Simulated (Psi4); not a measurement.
**CH5BN (SMILES B[N]C) at UMP3/def2-SVPD**

Aim: the vertical doublet–quartet gap of CH5BN at UMP3/def2-SVPD, from 2 runs. 

Program for the calculation: Psi4 1.11.

1 further run of the same task is left out (set aside as unsound or not needed). Runs told in other sessions of the task aren't counted.

### 1 The molecule

CH5BN: 8 atoms, total charge 0, spin state doublet. As SMILES, `B[N]C`. Geometry: relaxed at PBE0-D4/def2-TZVP.

Bond lengths: B1–N2 1.332 Å, N2–C3 1.390 Å, B1–H4 1.210 Å, B1–H5 1.203 Å, C3–H6 1.096 Å, C3–H7 1.096 Å, C3–H8 1.102 Å. Angles: B1–N2–C3 164.6°, N2–B1–H4 118.7°, N2–B1–H5 121.1°, N2–C3–H6 112.2°, N2–C3–H7 112.2°, N2–C3–H8 109.0°, H4–B1–H5 120.3°, H6–C3–H7 109.2°, H6–C3–H8 107.0°, H7–C3–H8 107.0°.

### 2 A single-point energy at UMP3/def2-SVPD

ch5bn.dat

```
memory 2200 mb

molecule system {
  0 2
  B     -0.373900     1.096100    -0.965000
  N      0.058500     0.275600    -0.008700
  C      0.339600    -0.835900     0.776800
  H     -1.007800     0.632300    -1.885400
  H     -0.143000     2.276400    -0.921600
  H     -0.096400    -0.755000     1.778600
  H      1.416200    -1.018200     0.865300
  H     -0.101000    -1.728600     0.304400
  symmetry c1
}

set reference uhf
set puream true
set e_convergence 1e-09
set d_convergence 1e-08
set scf_type pk
set num_frozen_docc 3
set maxiter 100
set mp_type conv

e_tot = energy('mp3/def2-SVPD')
```

Run with:

```console
$ psi4 ch5bn.dat ch5bn.out -n 1
```

ch5bn.out:

```text
[...]
  Running in c1 symmetry.
[...]
  Nuclear repulsion =   63.858645311702894
[...]
  Multiplicity = 2
[...]
  Nalpha       = 12
  Nbeta        = 11
[...]
    Number of basis functions: 100
[...]
   @UHF iter   1:  -119.68252753822625   -8.13514e-01   3.39542e-03 ADIIS/DIIS
[...]
   @UHF iter  16:  -119.79549871144025   -2.13163e-12   4.94309e-09 DIIS
[...]
   @S^2 Observed:                7.796016686E-01
[...]
    Orbital Energies [Eh]
    ---------------------
    Alpha Occupied:
       1A    -15.594128     2A    -11.284651     3A     -7.588969
       4A     -1.218955     5A     -0.934682     6A     -0.709683
       7A     -0.665447     8A     -0.630291     9A     -0.577207
      10A     -0.531237    11A     -0.437129    12A     -0.405487
    Alpha Virtual:
      13A      0.082358    14A      0.114368    15A      0.142062
      16A      0.170452    17A      0.182227    18A      0.199733
      19A      0.202136    20A      0.205545    21A      0.221293
      22A      0.243397    23A      0.261000    24A      0.270476
      25A      0.274181    26A      0.282315    27A      0.351129
[...]
  @UHF Final Energy:  -119.79549871144025
   => Energetics <=
    Nuclear Repulsion Energy =             63.8586453117028938
    One-Electron Energy =                -286.9392327188859326
    Two-Electron Energy =                 103.2850886957427861
    Total Energy =                       -119.7954987114402456
  UHF NO Occupations:
  HONO-2 :   10  A 1.9967079
  HONO-1 :   11  A 1.9927760
  HONO-0 :   12  A 1.0000000
  LUNO+0 :   13  A 0.0072240
  LUNO+1 :   14  A 0.0032921
[...]
 Multipole Moments:
 ------------------------------------------------------------------------------------
     Multipole            Electronic (a.u.)      Nuclear  (a.u.)        Total (a.u.)
 ------------------------------------------------------------------------------------
 L = 1.  Multiply by 2.5417464519 to convert [e a0] to [Debye]
 Dipole X            :         -0.1533907            0.3450458            0.1916551
 Dipole Y            :          1.4547600           -2.0721516           -0.6173916
 Dipole Z            :         -0.6711990            1.1664878            0.4952888
 Magnitude           :                                                    0.8143802
[...]
	SCS-MP2 Total Energy (a.u.)        :  -120.18183559171803
	SOS-MP2 Total Energy (a.u.)        :  -120.18317689482345
[...]
	SOS-PI-MP2 Total Energy (a.u.)     :  -120.21299829354523
[...]
	MP2 Total Energy (a.u.)            :  -120.17915298550717
[...]
	SCS-MP3 Total Energy (a.u.)        :  -120.19088073854543
[...]
	MP3 Total Energy (a.u.)            :  -120.21533357281677
[...]
```

Wall time 23 s (1 thread of Intel Xeon Platinum 8488C (Sapphire Rapids), shared host); peak memory 1.2 GiB.

### 3 The quartet, same level

run_ase.py

```python
import numpy as np
from ase.calculators.psi4 import Psi4
from ase import Atoms

mol = Atoms(['B', 'N', 'C', 'H', 'H', 'H', 'H', 'H'], positions=[
    [-0.373900, 1.096100, -0.965000],
    [0.058500, 0.275600, -0.008700],
    [0.339600, -0.835900, 0.776800],
    [-1.007800, 0.632300, -1.885400],
    [-0.143000, 2.276400, -0.921600],
    [-0.096400, -0.755000, 1.778600],
    [1.416200, -1.018200, 0.865300],
    [-0.101000, -1.728600, 0.304400],
])
calc = Psi4(atoms=mol, method='mp3', basis='def2-SVPD', memory='2200MB', num_threads=1, charge=0, multiplicity=4, label='calc', reference='uhf')
calc.psi4.set_options({'puream': True, 'e_convergence': 1e-09, 'd_convergence': 1e-08, 'scf_type': 'pk', 'num_frozen_docc': 3, 'maxiter': 100, 'mp_type': 'conv'})
mol.calc = calc

print(f'energy: {mol.get_potential_energy():.6f} eV')
```

Run with:

```console
$ python run_ase.py
```

calc.dat:

```text
[...]
  Running in c1 symmetry.
[...]
  Nuclear repulsion =   63.858645311702894
[...]
  Multiplicity = 4
[...]
  Nalpha       = 13
  Nbeta        = 10
[...]
    Number of basis functions: 100
[...]
   @UHF iter   1:  -119.45997385294079   -5.90960e-01   3.44106e-03 DIIS/ADIIS
[...]
   @UHF iter  15:  -119.61418247803482   -4.97380e-12   5.90991e-09 DIIS
[...]
   @S^2 Observed:                3.785642758E+00
[...]
    Orbital Energies [Eh]
    ---------------------
    Alpha Occupied:
       1A    -15.713198     2A    -11.335080     3A     -7.542995
       4A     -1.341016     5A     -1.005754     6A     -0.783637
       7A     -0.754954     8A     -0.742183     9A     -0.581724
      10A     -0.580033    11A     -0.566525    12A     -0.415908
      13A     -0.177887
    Alpha Virtual:
      14A      0.067624    15A      0.109175    16A      0.162618
      17A      0.168298    18A      0.172179    19A      0.184583
      20A      0.189168    21A      0.226526    22A      0.236118
      23A      0.241531    24A      0.250033    25A      0.255794
[...]
  @UHF Final Energy:  -119.61418247803482
   => Energetics <=
    Nuclear Repulsion Energy =             63.8586453117028938
    One-Electron Energy =                -285.8298058904790651
    Two-Electron Energy =                 102.3569781007413440
    Total Energy =                       -119.6141824780348202
  UHF NO Occupations:
  HONO-2 :   11  A 1.0000000
  HONO-1 :   12  A 1.0000000
  HONO-0 :   13  A 1.0000000
  LUNO+0 :   14  A 0.0079274
  LUNO+1 :   15  A 0.0037409
[...]
 Multipole Moments:
 ------------------------------------------------------------------------------------
     Multipole            Electronic (a.u.)      Nuclear  (a.u.)        Total (a.u.)
 ------------------------------------------------------------------------------------
 L = 1.  Multiply by 2.5417464519 to convert [e a0] to [Debye]
 Dipole X            :          0.3441564            0.3450458            0.6892022
 Dipole Y            :          0.3928253           -2.0721516           -1.6793263
 Dipole Z            :          0.4646190            1.1664878            1.6311068
 Magnitude           :                                                    2.4404192
[...]
	SCS-MP2 Total Energy (a.u.)        :  -119.96753355876683
	SOS-MP2 Total Energy (a.u.)        :  -119.96748993669745
[...]
	SOS-PI-MP2 Total Energy (a.u.)     :  -119.99466743351765
[...]
	MP2 Total Energy (a.u.)            :  -119.96762080290560
[...]
	SCS-MP3 Total Energy (a.u.)        :  -119.97791434032754
[...]
	MP3 Total Energy (a.u.)            :  -120.00914392914846
[...]
```

The script printed:

```text
energy: -3265.615142 eV
```

Wall time 23 s (1 thread of Intel Xeon Platinum 8488C (Sapphire Rapids), shared host); peak memory 1.2 GiB.

### 4 What came out

At UMP3/def2-SVPD, 3 core orbitals frozen:

| quantity | value |
| --- | --- |
| doublet: total energy | -120.21533 Eh |
| doublet: HOMO energy (Hartree–Fock orbitals) (highest over α and β) | -10.67 eV |
| doublet: LUMO energy (Hartree–Fock orbitals) (lowest over α and β) | 2.09 eV |
| doublet: correlation energy (3 core orbitals frozen) | -419.8 mEh |
| doublet: ⟨S²⟩ of the reference determinant | 0.780 |
| quartet: total energy | -120.00914 Eh |
| quartet: HOMO energy (Hartree–Fock orbitals) (highest over α and β) | -4.84 eV |
| quartet: LUMO energy (Hartree–Fock orbitals) (lowest over α and β) | 0.23 eV |
| quartet: correlation energy (3 core orbitals frozen) | -395.0 mEh |
| quartet: ⟨S²⟩ of the reference determinant | 3.786 |
| vertical energy of the quartet above the doublet | 5.611 eV |

**Reading.** At this shape the quartet lies 5.61 eV (541 kJ/mol) above the doublet.
